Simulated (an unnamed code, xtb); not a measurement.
# Two isomers of C3H5Cl2

Structure a: `C[C](Cl)CCl`, a doublet. Structure b: `C[C@H](Cl)[CH]Cl`, a doublet. Both are isolated molecules in the gas phase, relaxed with B3LYP-D3(BJ)/def2-SVP; the shapes shown needn't be the lowest conformers.

a (Å):

| atom | x (Å) | y (Å) | z (Å) |
| --- | --- | --- | --- |
| C | 0.1227 | 2.1794 | -0.4645 |
| C | 1.0396 | 1.0082 | -0.4923 |
| C | 2.1717 | 0.9123 | -1.4183 |
| Cl | 0.4186 | -0.4847 | 0.1376 |
| Cl | 1.5954 | 0.6185 | -3.1703 |
| H | -0.3963 | 2.2618 | 0.5021 |
| H | 0.6822 | 3.1089 | -0.6537 |
| H | -0.6493 | 2.0901 | -1.2536 |
| H | 2.7326 | 1.8546 | -1.4664 |
| H | 2.8403 | 0.0754 | -1.1888 |

b (Å):

```yaml
atoms:
  - { symbol: C, position_ang: [-0.1721, 1.5929, -0.9636] }
  - { symbol: C, position_ang: [1.1726, 0.8902, -0.8850] }
  - { symbol: C, position_ang: [2.2933, 1.7203, -1.3399] }
  - { symbol: Cl, position_ang: [1.4682, 0.3951, 0.9052] }
  - { symbol: Cl, position_ang: [3.7784, 0.9944, -1.7937] }
  - { symbol: H, position_ang: [-0.9640, 0.9529, -0.5510] }
  - { symbol: H, position_ang: [-0.1537, 2.5319, -0.3902] }
  - { symbol: H, position_ang: [-0.4124, 1.8253, -2.0136] }
  - { symbol: H, position_ang: [1.1656, -0.0751, -1.4076] }
  - { symbol: H, position_ang: [2.3379, 2.7915, -1.1298] }
```

Runs give these differences E(b) − E(a): GFN2-xTB +3.6 kcal/mol; HF/STO-3G +3.3 kcal/mol (at GFN2-xTB geometries); r2SCAN-D4/def2-SVP +3.1 kcal/mol (at GFN2-xTB geometries).

Question: Estimate E(b) − E(a) at the level CCSD(T)/def2-SVP + ΔMP2/def2-TZVPP.

Answer: Calculated at CCSD(T)/def2-SVP + ΔMP2/def2-TZVPP: E(b) − E(a) = +2.3 kcal/mol, so structure a lies lower.

How the difference moves with the method:

| level | geometry | E(b) − E(a) (kcal/mol) | departure from the last row (kcal/mol) | job, with rough time for the two |
| --- | --- | --- | --- | --- |
| GFN2-xTB | GFN2-xTB | +3.6 | +1.3 | optimisation |
| HF/STO-3G | GFN2-xTB | +3.3 | +1.0 | single point, 1.3 s |
| r2SCAN-D4/def2-SVP | GFN2-xTB | +3.1 | +0.8 | single point, 9.9 s |
| B3LYP-D3(BJ)/def2-SVP | B3LYP-D3(BJ)/def2-SVP | +3.4 | +1.1 | optimisation, 2.5 min |
| HF/def2-SVP | B3LYP-D3(BJ)/def2-SVP | +2.8 | +0.5 | part of the CCSD(T) run |
| MP2/def2-SVP | B3LYP-D3(BJ)/def2-SVP | +2.6 | +0.3 | part of the CCSD(T) run |
| CCSD(T)/def2-SVP | B3LYP-D3(BJ)/def2-SVP | +2.6 | +0.3 | single point |
| CCSD(T)/def2-SVP + ΔMP2/def2-TZVPP | B3LYP-D3(BJ)/def2-SVP | +2.3 |  | single point, 2.2 min |

As drawn, both hold the same kinds of bond in the same numbers.

The levels shown agree on the order. The largest departure from CCSD(T)/def2-SVP + ΔMP2/def2-TZVPP is that of GFN2-xTB, 1.3 kcal/mol. The last row adds to CCSD(T) the change of the MP2 difference between the two basis sets, here −0.3 kcal/mol.

With harmonic frequencies from B3LYP-D3(BJ)/def2-SVP (ideal gas, rigid rotor, one conformer each, 298.15 K, 1 atm): on the last row, ΔE + ΔZPE = +2.2, ΔH = +2.1, ΔG = +2.5 kcal/mol.

Open shells are spin-unrestricted. The correlated steps freeze 13 core orbitals. Codes used: unnamed code, xtb 6.7.1; the last row on 2 threads of Intel(R) Xeon(R) Processor @ 2.50GHz (Skylake/Cascade Lake) on a shared host.
